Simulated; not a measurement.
Compare A (`C=COCC`) with its isomer B (`CC(C)C=O`).

Calculated with an electronic-structure code (gas phase, PBE0-D4/def2-TZVP geometries, no zero-point term in ΔE). CBS: MP2 limit from def2 TZ/QZ plus the TZ coupled-cluster correction, frozen cores. DFT in def2-TZVPP. Each species was taken in one conformer, which may not be the lowest.

(1) Which is lower in electronic energy at CCSD(T)/CBS, and by how much? (Estimate.)

(2) Give E(B) − E(A) in kcal/mol with PBE0-D4, BLYP-D4, CCSD/def2-TZVPP, r2SCAN-D4, MP2/def2-TZVPP, B2PLYP, HF/def2-TZVPP. (An estimate is asked.)

(3) Does the order hold for the free energy at 298.15 K (harmonic terms from PBE0-D4)? (An estimate is asked.)

Largest T1 diagnostic: 0.012.

Answers

(1) The calculation gave: B, by 16.7 kcal/mol.

(2) Computed: PBE0-D4 -16.5, BLYP-D4 -15.2, CCSD/def2-TZVPP -17.5, r2SCAN-D4 -15.9, MP2/def2-TZVPP -18.6, B2PLYP -16.3, HF/def2-TZVPP -16.9. None reverses the order clearly.

(3) The calculation gave: Yes: G(B) − G(A) = -17.7 kcal/mol, for one conformer each.

At CCSD(T), def2-SVP lies −3.8 kcal/mol from the extrapolated value and def2-TZVPP −0.7 kcal/mol. Leaving LDA and LC-ωPBE aside and taking each functional with its dispersion term where it has one, the values, not all of them listed here, spread over 2.3 kcal/mol, from PBE-QIDH to BLYP-D4. LDA lies +2.5 kcal/mol from PBE without D4.

Wall times of runs on species here (13 atoms): BLYP-D4/def2-TZVPP single point (2 runs), 1.7 to 2.2 s each; PBE0-D4/def2-TZVPP single point (2 runs), 2.1 to 2.7 s each; PBE0-D4/def2-TZVP relaxation (2 runs), 18 to 29 s each; CCSD(T)/def2-TZVPP single point (2 runs), 1.7 to 3.4 min each. They ran on 4 threads of Arm Neoverse V1 or Intel Xeon Platinum 8375C. The hosts were shared, so the times are rough. The program was a development build.
